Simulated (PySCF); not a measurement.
CH$_{4}$O, triplet, at the geometry of the source list (a higher spin typed on purpose: for a closed-shell molecule this is an excited state). Base run: B3LYP/6-31G* (PySCF).

PySCF was given this input:
```python
from pyscf import gto, scf, dft, solvent

mol = gto.Mole()
mol.atom = '''
    C    -0.362800    0.003500    0.012300
    O     0.915700   -0.432400   -0.377700
    H    -0.512000   -0.093500    1.093700
    H    -1.078000   -0.636800   -0.500100
    H    -0.543600    1.043500   -0.280000
    H     1.580800    0.115800    0.051900
'''
mol.basis = '6-31g*'
mol.charge = 0
mol.spin = 2
mol.verbose = 4
mol.build()

mf = dft.UKS(mol)
mf.xc = 'b3lyp'
mf.kernel()
```

The base run was repeated with changes; each row names its change, and settings that it needs were set with it.

```
change                                                          ΔE vs base (kJ/mol)  dipole (D)
--------------------------------------------------------------  -------------------  ----------
base                                                                           0.00        2.59
model = IEF-PCM; solvent = dichloromethane; vdw_scale = 1.1                  -22.90        4.22
model = ddCOSMO; solvent = dichloromethane                                   -17.26        3.86
model = IEF-PCM; solvent = dichloromethane; lebedev_order = 41               -20.51        4.08
model = IEF-PCM; solvent = dichloromethane                                   -20.42        4.08
model = IEF-PCM; solvent = dimethylsulfoxide                                 -24.95        4.35
model = COSMO; solvent = dichloromethane                                     -19.94        4.04
model = IEF-PCM; solvent = n-hexane                                           -7.26        3.16
model = C-PCM; solvent = dichloromethane                                     -21.67        4.15
model = IEF-PCM; solvent = dichloromethane; r_probe = 0.5                    -11.24        3.46
model = IEF-PCM; solvent = toluene                                            -9.83        3.36
model = IEF-PCM; solvent = methanol                                          -24.44        4.32
```

The base is the gas phase, so ΔE is the electrostatic part of solvation at a fixed geometry, without cavity and dispersion terms.

Open shells are given as the SCF converged; they aren't shown to be the lowest states, and a large step between rows can be another state.
